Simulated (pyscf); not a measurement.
HO–SiH₃ (SMILES O[SiH3]) + HO–Ga(F)–F (SMILES [OH][Ga]([F])[F]) → HO–SiH₂–O–Ga(F)–F (SMILES O[SiH2][O][Ga]([F])[F]) + H₂ (SMILES [H][H]), a multi-bond step (singlet surface; H–O, Ga–O, H–Si broken, Ga–O, H–H, O–Si formed). Optimised with ωB97X-D3(BJ)/def2-SVP in PySCF. Energies in eV from the separated reactants.

Small-basis levels: PySCF, no dispersion term, spherical d functions. 

### Question
In single points HF/3-21G puts the saddle at -0.72 eV and the reaction energy at -2.45 eV. Should these be trusted to within a few kcal/mol? Compare with ωB97M-D3(BJ)/def2-TZVP.

### Answer
ωB97M-D3(BJ)/def2-TZVP gives ΔE‡ = 0.23 eV and ΔE = -1.32 eV. HF/3-21G lies 0.95 eV under it in the barrier and 1.13 eV under it in the reaction energy, so on this step it does not hold to within 0.13 eV. At HF/3-21G this geometry lies under the separated reactants; that alone does not rule out a barrier from the reactant adduct. ωB97M-D3(BJ)/def2-TZVP has limits of its own. On the reactant side the descent ends in an adduct with a Ga–O contact, 1.09 eV under the separated species and 1.18 eV under the saddle at ωB97X-D3(BJ)/def2-TZVP. On the product side the descent ends in H₂ beside the ring-closed product molecule, 0.05 eV under the separated species and 1.63 eV under the saddle at ωB97X-D3(BJ)/def2-TZVP. What is counted as formed (Ga–O) is already present as a longer contact in the reactant adduct; forming that adduct is a step of its own. What is counted as broken (Ga–O) persists as a longer, dative contact inside the product molecule, and stays there when H₂ leaves. At the saddle there is also a short H–Si contact that neither side keeps. At ωB97X-D3(BJ)/def2-TZVP the barrier from the zero used here is 0.09 eV. HO–SiH₂–O–Ga(F)–F is closed into a four-membered ring by a dative Ga–O contact; the short Ga–Si distance runs across that ring and is no dative bond. One saddle was located; it need not be the lowest between these sides. In the def2 sets elements up to Kr have no core potential.
